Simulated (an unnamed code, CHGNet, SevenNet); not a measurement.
HgI (I4/mmm, No. 139): properties by level of theory

| level (code) | lattice constant a (Å) | lattice parameter c (Å) |
|---|---|---|
| CHGNet 0.3.0 (CHGNet) | 5.348 | 12.304 |
| SevenNet-l3i5 (SevenNet) | 5.251 | 11.839 |
| PBEsol (unnamed code) | 4.839 | 11.660 |

The unnamed code's density-functional and Hartree–Fock values are scalar-relativistic unless marked +SOC, with PAW data made under PBE.

Computed values are for the static lattice.

The unnamed code is a quantum-chemistry and plane-wave program.
